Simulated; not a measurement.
# CClS radical: energies up the ladder

The task, for CClS radical: energies up the ladder. Spin multiplicity 2.

Computed with an electronic-structure code (the levels named in each step, unless a step's input says otherwise).

### Step 1. The structure to begin with

Bond lengths: S1–C2 1.564 Å, C2–Cl3 1.608 Å. Angles: S1–C2–Cl3 180.0°.

Structure file:

```xyz
3

S     0.0000    0.0000   -1.5789
C     0.0000    0.0000   -0.0148
Cl    0.0000    0.0000    1.5937
```

### Step 2. A rough first relaxation, PBE-D4/def2-SVP

This run stands in another session on the same molecule. It ended at:

```xyz
3

S     0.0000    0.0000   -1.5962
C     0.0000    0.0000   -0.0173
Cl    0.0000    0.0000    1.6135
```

### Step 3. Relaxation, PBE0-D4/def2-TZVPP

This run stands in another session on the same molecule. It ended at:

```xyz
3

S     0.0000    0.0000   -1.5684
C     0.0000    0.0000   -0.0191
Cl    0.0000    0.0000    1.5875
```

### Step 4. Frequencies, PBE0-D4/def2-TZVPP

The input, input.yaml:

```yaml
crystal:
  periodic: [false, false, false]
  atoms:
    - { symbol: S, position_ang: [0.0, 0.0, -1.56843421] }
    - { symbol: C, position_ang: [0.0, 0.0, -0.01907395] }
    - { symbol: Cl, position_ang: [0.0, 0.0, 1.58750816] }
magnetization:
  spin_polarized: true
  initial_magnetization: 1
basis:
  gaussian: { orbitals: def2-TZVPP }
hamiltonian:
  xc: pbe0
  dispersion: d4
phonons: {}
```

Run with:

```sh
$ dft run input.yaml --threads 2 --pin off --max-ram 5120MiB --backend cpu --events-out ev --progress --plain --runs-dir out
```

Output, cut to the lines that bear on the results:

```text
Warning: RAYON_NUM_THREADS=2 ignored (pool sized by the plan → 2); use --threads N
[...]
Functional definition: PBE0
[...]
820 factors; their error is unknown
[...]
mean field -24384.14649209 eV, -896.1008554161 hartree, gradient 1.3e-5 eV, S^2 0.757981; 0 other end points of the search recorded, 0 dependent functions left out
[...]
reference -24384.14651245 eV, -896.1008561645 hartree; 20, 19 occupied and 95, 96 virtual orbitals, 820 factors
[...]
820 factors; their error is unknown
mean field -24384.14649924 eV, -896.1008556789 hartree, gradient 1.5e-6 eV, S^2 0.757981; 0 other end points of the search recorded, 0 dependent functions left out
[...]
reference -24384.14651960 eV, -896.1008564273 hartree; 20, 19 occupied and 95, 96 virtual orbitals, 820 factors
[...]
820 factors; their error is unknown
[...]
mean field -24384.14649924 eV, -896.1008556789 hartree, gradient 1.5e-6 eV, S^2 0.757981; 0 other end points of the search recorded, 0 dependent functions left out
[...]
reference -24384.14651960 eV, -896.1008564273 hartree; 20, 19 occupied and 95, 96 virtual orbitals, 820 factors
[...]
820 factors; their error is unknown
mean field -24384.14648855 eV, -896.1008552860 hartree, gradient 1.5e-6 eV, S^2 0.757981; 0 other end points of the search recorded, 0 dependent functions left out
[...]
reference -24384.14650891 eV, -896.1008560344 hartree; 20, 19 occupied and 95, 96 virtual orbitals, 820 factors
[...]
820 factors; their error is unknown
[...]
reference -24384.14650916 eV, -896.1008560435 hartree; 20, 19 occupied and 95, 96 virtual orbitals, 820 factors
[...]
820 factors; their error is unknown
mean field -24384.14648880 eV, -896.1008552951 hartree, gradient 2.7e-6 eV, S^2 0.757981; 0 other end points of the search recorded, 0 dependent functions left out
[...]
reference -24384.14650916 eV, -896.1008560435 hartree; 20, 19 occupied and 95, 96 virtual orbitals, 820 factors
[...]
820 factors; their error is unknown
mean field -24384.14640094 eV, -896.1008520665 hartree, gradient 2.2e-6 eV, S^2 0.758002; 0 other end points of the search recorded, 0 dependent functions left out
[...]
reference -24384.14642131 eV, -896.1008528152 hartree; 20, 19 occupied and 95, 96 virtual orbitals, 820 factors
[...]
820 factors; their error is unknown
mean field -24384.14636101 eV, -896.1008505992 hartree, gradient 2.3e-6 eV, S^2 0.757961; 0 other end points of the search recorded, 0 dependent functions left out
[...]
reference -24384.14638137 eV, -896.1008513474 hartree; 20, 19 occupied and 95, 96 virtual orbitals, 820 factors
WARN: phonons: modes at or below zero, which the zero-point energy, F, S and C_V leave out: 1, the lowest at -485.15 cm⁻¹. A minimum has none, and a first-order saddle one
Total energy: -24384.20493372 eV, -896.1030031066 hartree
Atom 0 at     0.000000     0.000000    -1.568434 Å, force    -0.000000    -0.000000     0.000010 eV/Å
Atom 1 at     0.000000     0.000000    -0.019074 Å, force     0.000000     0.000000     0.000080 eV/Å
Atom 2 at     0.000000     0.000000     1.587508 Å, force    -0.000000    -0.000000    -0.000090 eV/Å
Dipole moment:    -0.000000    -0.000000     0.256807 e Å
Vibrations: -485.15 341.97 589.23 1484.86 cm⁻¹, zero-point energy 0.149777 eV
```

Wall time 57 s (2 threads of Intel Xeon at 2.50GHz (Skylake/Cascade Lake), shared host); peak memory 0.25 GiB.

Harmonic frequencies (cm⁻¹; negative: imaginary): -485, 342, 589, 1485.

### Step 5. Relaxation again, from a step along the imaginary mode, PBE0-D4/def2-TZVPP

The input, input.yaml:

```yaml
crystal:
  periodic: [false, false, false]
  atoms:
    - { symbol: S, position_ang: [0.0, 0.04767926, -1.56843421] }
    - { symbol: C, position_ang: [0.0, -0.25, -0.01907395] }
    - { symbol: Cl, position_ang: [0.0, 0.041584, 1.58750816] }
magnetization:
  spin_polarized: true
  initial_magnetization: 1
basis:
  gaussian: { orbitals: def2-TZVPP }
hamiltonian:
  xc: pbe0
  dispersion: d4
relax:
  f_tol: 0.002
  max_steps: 150
```

Run with:

```sh
$ dft run input.yaml --threads 2 --pin off --max-ram 5120MiB --backend cpu --events-out ev --progress --plain --runs-dir out
```

Output, cut to the lines that bear on the results:

```text
Warning: RAYON_NUM_THREADS=2 ignored (pool sized by the plan → 2); use --threads N
[...]
[... 1 set-up line as earlier in the session ...]
[...]
820 factors; their error is unknown
[...]
mean field -24384.41667606 eV, -896.1107844938 hartree, gradient 1.5e-5 eV, S^2 0.758491; 1 other end points of the search recorded, 0 dependent functions left out
[...]
reference -24384.41669710 eV, -896.1107852673 hartree; 20, 19 occupied and 95, 96 virtual orbitals, 820 factors
relax step   1: F+E_penalty+E_count = -24384.47509400 eV  Δ(F+E_penalty+E_count) = +0.000e0 eV  max|allowed force component| = 1.213e0 eV/Å  Δτ_max = 0.0000 Å  (56 SCF iters, accepted)
[...]
relax step   5: F+E_penalty+E_count = -24384.76761100 eV  Δ(F+E_penalty+E_count) = -2.175e-4 eV  max|allowed force component| = 6.709e-2 eV/Å  Δτ_max = 0.0043 Å  (44 SCF iters, accepted)
[...]
relax step   6: F+E_penalty+E_count = -24384.76766562 eV  Δ(F+E_penalty+E_count) = -5.462e-5 eV  max|allowed force component| = 8.450e-4 eV/Å  Δτ_max = 0.0013 Å  (34 SCF iters, accepted)
820 factors; their error is unknown
mean field -24384.70813100 eV, -896.1214952654 hartree, gradient 2.2e-5 eV, S^2 0.758583; 2 other end points of the search recorded, 0 dependent functions left out
[...]
reference -24384.70815214 eV, -896.1214960424 hartree; 20, 19 occupied and 95, 96 virtual orbitals, 820 factors
Total energy: -24384.76768676 eV, -896.1236838992 hartree
Atom 0 at    -0.000000     0.149251    -1.481269 Å, force    -0.000000     0.000510    -0.000595 eV/Å
Atom 1 at     0.000000    -0.455584    -0.039236 Å, force     0.000000    -0.000654     0.000845 eV/Å
Atom 2 at    -0.000000     0.145596     1.520505 Å, force    -0.000000     0.000144    -0.000250 eV/Å
Dipole moment:    -0.000000     0.106795     0.094225 e Å
```

Run time: 34 s. Hardware: 2 threads of Intel Xeon at 2.50GHz (Skylake/Cascade Lake), shared host; peak memory 0.26 GiB.

Relaxation path:

| step | energy from step 1 (eV) | largest force component (eV/Å) |
| --- | --- | --- |
| 1 | 0.0000 | 1.2134 |
| 2 | -0.0935 | 1.2027 |
| 3 | -0.2551 | 1.4790 |
| 4 | -0.2923 | 0.1445 |
| 5 | -0.2925 | 0.0671 |
| 6 | -0.2926 | 0.0008 |

Step 1 is the start.

Before: Bond lengths: S1–C2 1.578 Å, C2–Cl3 1.633 Å. Angles: S1–C2–Cl3 158.8°.

After: Bond lengths: S1–C2 1.564 Å, C2–Cl3 1.672 Å. Angles: S1–C2–Cl3 136.2°.

### Step 6. Frequencies, PBE0-D4/def2-TZVPP

The input, input.yaml:

```yaml
crystal:
  periodic: [false, false, false]
  atoms:
    - { symbol: S, position_ang: [0.0, 0.14925148, -1.48126929] }
    - { symbol: C, position_ang: [0.0, -0.45558441, -0.03923559] }
    - { symbol: Cl, position_ang: [0.0, 0.14559619, 1.52050488] }
magnetization:
  spin_polarized: true
  initial_magnetization: 1
basis:
  gaussian: { orbitals: def2-TZVPP }
hamiltonian:
  xc: pbe0
  dispersion: d4
phonons: {}
```

Run with:

```sh
$ dft run input.yaml --threads 2 --pin off --max-ram 5120MiB --backend cpu --events-out ev --progress --plain --runs-dir out
```

Output, cut to the lines that bear on the results:

```text
Warning: RAYON_NUM_THREADS=2 ignored (pool sized by the plan → 2); use --threads N
[...]
[... 1 set-up line as earlier in the session ...]
[...]
820 factors; their error is unknown
[...]
mean field -24384.70813076 eV, -896.1214952565 hartree, gradient 6.0e-5 eV, S^2 0.758583; 1 other end points of the search recorded, 0 dependent functions left out
[...]
reference -24384.70815189 eV, -896.1214960333 hartree; 20, 19 occupied and 95, 96 virtual orbitals, 820 factors
[...]
820 factors; their error is unknown
[...]
mean field -24384.70810726 eV, -896.1214943931 hartree, gradient 1.8e-6 eV, S^2 0.758599; 0 other end points of the search recorded, 0 dependent functions left out
[...]
reference -24384.70812840 eV, -896.1214951698 hartree; 20, 19 occupied and 95, 96 virtual orbitals, 820 factors
[...]
820 factors; their error is unknown
[...]
820 factors; their error is unknown
mean field -24384.70810851 eV, -896.1214944389 hartree, gradient 2.3e-6 eV, S^2 0.758596; 0 other end points of the search recorded, 0 dependent functions left out
[...]
reference -24384.70812965 eV, -896.1214952160 hartree; 20, 19 occupied and 95, 96 virtual orbitals, 820 factors
[...]
820 factors; their error is unknown
mean field -24384.70808500 eV, -896.1214935751 hartree, gradient 1.9e-6 eV, S^2 0.758569; 0 other end points of the search recorded, 0 dependent functions left out
[...]
reference -24384.70810613 eV, -896.1214943516 hartree; 20, 19 occupied and 95, 96 virtual orbitals, 820 factors
Total energy: -24384.76768651 eV, -896.1236838901 hartree
Atom 0 at     0.000000     0.149251    -1.481269 Å, force     0.000000     0.000515    -0.000598 eV/Å
Atom 1 at     0.000000    -0.455584    -0.039236 Å, force    -0.000000    -0.000663     0.000850 eV/Å
Atom 2 at     0.000000     0.145596     1.520505 Å, force     0.000000     0.000148    -0.000252 eV/Å
Dipole moment:     0.000000     0.106796     0.094222 e Å
Vibrations: 334.83 668.20 1271.15 cm⁻¹, zero-point energy 0.140981 eV
```

Run time: 43 s. Hardware: 2 threads of Intel Xeon at 2.50GHz (Skylake/Cascade Lake), shared host; peak memory 0.25 GiB.

Harmonic frequencies (cm⁻¹; negative: imaginary): 335, 668, 1271.

### Step 7. Single point, PBE-D4/def2-TZVPP

input.yaml, as its differences from that of step 6:

```diff
@@ -12,4 +12,3 @@
 hamiltonian:
-  xc: pbe0
+  xc: pbe
   dispersion: d4
-phonons: {}
```

Run with:

```sh
$ dft run input.yaml --threads 2 --pin off --max-ram 5120MiB --backend cpu --events-out ev --progress --plain --runs-dir out
```

Output:

```text
Warning: RAYON_NUM_THREADS=2 ignored (pool sized by the plan → 2); use --threads N
Engine: dft, x86_64-unknown-linux-gnu
Functional definition: PBE
  parameter kappa = 0.804
  parameter beta = 0.06672455060314922
  exchange = pbe_x(kappa = kappa, mu = beta*pi^2/3)
  correlation = pbe_c(beta = beta)
758 factors; their error is unknown
mean field evaluation 1: about -24377.6782 eV, gradient 3.4e1 eV
mean field evaluation 2: about -24351.8688 eV, gradient 7.2e1 eV
mean field evaluation 4: about -24382.1531 eV, gradient 1.2e1 eV
mean field evaluation 8: about -24383.0749 eV, gradient 1.6e-1 eV
mean field evaluation 16: about -24383.0623 eV, gradient 5.4e-4 eV
mean field -24383.06229715 eV, -896.0610119871 hartree, gradient 3.2e-5 eV, S^2 0.753867; 0 other end points of the search recorded, 0 dependent functions left out
reference -24383.06232546 eV, -896.0610130273 hartree; 20, 19 occupied and 95, 96 virtual orbitals, 758 factors
Total energy: -24383.13363458 eV, -896.0636335891 hartree
```

It took 3.4 s on 2 threads of Intel Xeon at 2.50GHz (Skylake/Cascade Lake), shared host; peak memory 0.19 GiB.

### Step 8. Single point, r2SCAN-D4/def2-TZVPP

input.yaml, as its differences from that of step 7:

```diff
@@ -12,3 +12,3 @@
 hamiltonian:
-  xc: pbe
+  xc: r2scan
   dispersion: d4
```

Run with:

```sh
$ dft run input.yaml --threads 2 --pin off --max-ram 5120MiB --backend cpu --events-out ev --progress --plain --runs-dir out
```

Output:

```text
Warning: RAYON_NUM_THREADS=2 ignored (pool sized by the plan → 2); use --threads N
[... 1 set-up line as earlier in the session ...]
Functional definition: r2SCAN
  parameter k0 = 0.174
  parameter k1 = 0.065
  parameter a1 = 4.9479
  exchange = r2scan_x(k0 = k0, k1 = k1, a1 = a1)
  correlation = r2scan_c
758 factors; their error is unknown
mean field evaluation 1: about -24387.8516 eV, gradient 2.9e1 eV
mean field evaluation 2: about -24371.7653 eV, gradient 5.9e1 eV
mean field evaluation 4: about -24391.4485 eV, gradient 7.7e0 eV
mean field evaluation 8: about -24391.8154 eV, gradient 1.9e-1 eV
mean field evaluation 16: about -24391.8026 eV, gradient 1.7e-3 eV
mean field -24391.80262571 eV, -896.3822131373 hartree, gradient 6.9e-5 eV, S^2 0.758494; 0 other end points of the search recorded, 0 dependent functions left out
reference -24391.80263423 eV, -896.3822134501 hartree; 20, 19 occupied and 95, 96 virtual orbitals, 758 factors
Total energy: -24391.81754517 eV, -896.3827614172 hartree
```

Run time: 5.5 s. Hardware: 2 threads of Intel Xeon at 2.50GHz (Skylake/Cascade Lake), shared host; peak memory 0.18 GiB.

(Part 1 of 2 ends here.)
